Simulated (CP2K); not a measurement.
# GFN1-xTB run of C2H6O2 (ethylene glycol)

What is the energy change on altering one bond length of C2H6O2 (ethylene glycol) at GFN1-xTB? 

The calculation is run with CP2K 2026.2.

7 further runs of the same task are left out: 3 that didn't finish, 4 set aside as unsound or not needed.

## Step 1: Starting point

The species is C2H6O2 (10 atoms), meant as a singlet with charge 0. SMILES: `OCCO`. Geometry: relaxed at PBE0-D4/def2-TZVP. This is a higher conformer, about 11 kJ/mol above the lowest found by a separate search.

Bond lengths: O1–C2 1.411 Å, C2–C3 1.514 Å, C3–O4 1.410 Å, O1–H5 0.959 Å, C2–H6 1.098 Å, C2–H7 1.101 Å, C3–H8 1.098 Å, C3–H9 1.092 Å, O4–H10 0.960 Å. Some angles: O1–C2–C3 107.6°, C2–C3–O4 111.8°, O1–C2–H6 112.0°, O1–C2–H7 111.2°, C3–C2–H6 109.0°, C3–C2–H7 109.3°, C2–O1–H5 108.9°, C2–C3–H8 109.3°, C2–C3–H9 109.4°, O4–C3–H8 112.0°.

## Step 2: A single-point energy at GFN1-xTB

File qs.inp:

```
&GLOBAL
 PROJECT_NAME qs
 RUN_TYPE ENERGY
 PRINT_LEVEL MEDIUM
&END

&FORCE_EVAL
 METHOD Quickstep
 &DFT
  CHARGE 0
  MULTIPLICITY 1
  &QS
   METHOD XTB
   EPS_DEFAULT 1.0E-10
   &XTB
    GFN_TYPE TBLITE
    &TBLITE
     METHOD GFN1
    &END
    CHECK_ATOMIC_CHARGES F
   &END
  &END
  &POISSON
   PERIODIC NONE
   POISSON_SOLVER ANALYTIC
  &END
  &SCF
   SCF_GUESS ATOMIC
   EPS_SCF 1.0E-06
   MAX_SCF 150
   ADDED_MOS 4
   &DIAGONALIZATION
    ALGORITHM STANDARD
   &END
   &MIXING
    METHOD DIRECT_P_MIXING
    ALPHA 0.4
   &END
   &SMEAR ON
    METHOD FERMI_DIRAC
    ELECTRONIC_TEMPERATURE [K] 300
   &END
  &END
  &PRINT
   &MOMENTS
    PERIODIC F
    REFERENCE COM
    MAX_MOMENT 1
   &END
   &MO ON
    ENERGIES T
    OCCUPATION_NUMBERS T
    NDIGITS 6
    &EACH
     QS_SCF 0
    &END
    ADD_LAST NUMERIC
   &END
   &HIRSHFELD OFF
   &END
  &END
 &END
 &SUBSYS
  &CELL
   ABC [angstrom] 16.4 15 14.9
   PERIODIC NONE
  &END
  &COORD
   O      6.527500     7.605200     7.099550
   C      7.878700     8.007200     7.051250
   C      8.684800     7.001800     7.846150
   O     10.056900     7.325800     7.861050
   H      5.990800     8.268700     6.662050
   H      8.026500     9.005200     7.483850
   H      8.249700     8.033000     6.014450
   H      8.503500     5.994800     7.448850
   H      8.350600     7.009500     8.885550
   H     10.409200     7.201600     6.976450
  &END
 &END
&END
```

The run is started by

```
$ OMP_NUM_THREADS=1 cp2k.psmp -i qs.inp -o qs.out
```

Standard output, cut to the lines that bear on the results:

```text
CP2K| version string:                                       CP2K version 2026.2
[...]
 GLOBAL| Method name                                                        CP2K
[...]
 GLOBAL| Run type                                                         ENERGY
[...]
                             - Atoms:                                         10
[...]
                             - Spherical basis functions:                     28
[...]
 Number of electrons:                                                         26
[...]
  *** SCF run converged in    10 steps ***
[...]
  Fermi energy:                                                -0.16275910053930
[...]
 TB_DIPOLE| Moment [Debye]         -0.32175002       0.84332991      -1.94880974
 TB_DIPOLE| Derivative [a.u.]       0.00000000       0.00000000       0.00000000
[...]
 ENERGY| Total FORCE_EVAL ( QS ) energy [hartree]            -16.853380627144816
[...]
```

Wall time 0.26 s (1 thread of Arm Neoverse V1, shared host).

## Step 3: The distorted shape at the same level

File calc.inp:

```
&GLOBAL
   PROJECT calc
   RUN_TYPE ENERGY
   PRINT_LEVEL MEDIUM
&END

&FORCE_EVAL
   METHOD QUICKSTEP
   &DFT
      CHARGE 0
      MULTIPLICITY 1
      # Quickstep
      &QS
         METHOD XTB
         EPS_DEFAULT 1.0E-10
         &XTB
            GFN_TYPE TBLITE
            &TBLITE
               METHOD GFN1
            &END
            CHECK_ATOMIC_CHARGES F
         &END
      &END
      &POISSON
         PERIODIC NONE
         POISSON_SOLVER ANALYTIC
      &END
      # self-consistent field
      &SCF
         SCF_GUESS ATOMIC
         EPS_SCF 1.0E-06
         MAX_SCF 150
         ADDED_MOS 4
         &DIAGONALIZATION
            ALGORITHM STANDARD
         &END
         &MIXING
            METHOD DIRECT_P_MIXING
            ALPHA 0.4
         &END
         &SMEAR ON
            METHOD FERMI_DIRAC
            ELECTRONIC_TEMPERATURE [K] 300
         &END
      &END
      &PRINT
         &MOMENTS
            PERIODIC F
            REFERENCE COM
            MAX_MOMENT 1
         &END
         &MO ON
            ENERGIES T
            OCCUPATION_NUMBERS T
            NDIGITS 6
            &EACH
               QS_SCF 0
            &END
            ADD_LAST NUMERIC
         &END
         &HIRSHFELD OFF
         &END
      &END
   &END
   &SUBSYS
      # box in angstrom
      &CELL
         ABC [angstrom] 16.4 15 15.2
         PERIODIC NONE
      &END
      &COORD
         O      6.527500     7.605200     7.405058
         C      7.878700     8.007200     7.356758
         C      8.684800     7.001800     8.151658
         O     10.056900     7.325800     8.166558
         H      5.990800     8.268700     6.967558
         H      8.026500     9.005200     7.789358
         H      8.360991     8.040739     6.008942
         H      8.503500     5.994800     7.754358
         H      8.350600     7.009500     9.191058
         H     10.409200     7.201600     7.281958
      &END
   &END
&END
```

The run is started by

```
$ OMP_NUM_THREADS=1 cp2k.psmp calc.inp > calc.out
```

Standard output, cut to the lines that bear on the results:

```text
CP2K| version string:                                       CP2K version 2026.2
[...]
 GLOBAL| Method name                                                        CP2K
[...]
 GLOBAL| Run type                                                         ENERGY
[...]
                             - Atoms:                                         10
[...]
                             - Spherical basis functions:                     28
[...]
 Number of electrons:                                                         26
[...]
  *** SCF run converged in    11 steps ***
[...]
  Fermi energy:                                                -0.19016709048390
[...]
 TB_DIPOLE| Moment [Debye]         -0.49794278       0.78350059      -1.62979310
 TB_DIPOLE| Derivative [a.u.]       0.00000000       0.00000000       0.00000000
[...]
 ENERGY| Total FORCE_EVAL ( QS ) energy [hartree]            -16.820025015501940
[...]
```

Run time: 0.26 s. Hardware: 1 thread of Arm Neoverse V1, shared host.

## Step 4: Results

Level: GFN1-xTB.

```
                                                         quantity         value
                                        first shape: total energy  -16.85338 Eh
           first shape: dipole moment (from atomic charges alone)        2.15 D
                                         first shape: HOMO energy     -12.43 eV
                                         first shape: LUMO energy      -3.53 eV
                                       first shape: HOMO–LUMO gap       8.90 eV
                                    distorted shape: total energy  -16.82003 Eh
       distorted shape: dipole moment (from atomic charges alone)        1.88 D
                                     distorted shape: HOMO energy     -12.40 eV
                                     distorted shape: LUMO energy      -4.28 eV
                                   distorted shape: HOMO–LUMO gap       8.12 eV
energy change with the C2–H7 bond stretched from 1.101 to 1.432 Å      0.908 eV
```

**Reading.** With the C2–H7 bond stretched from 1.101 to 1.432 Å the energy rises by 0.91 eV (87.6 kJ/mol). The first shape isn't relaxed at this level, so the change isn't measured from a minimum. The dipole (first shape) comes from point charges on the atoms alone, without atomic dipoles, so it is partial. The dipole (distorted shape) comes from point charges on the atoms alone, without atomic dipoles, so it is partial.
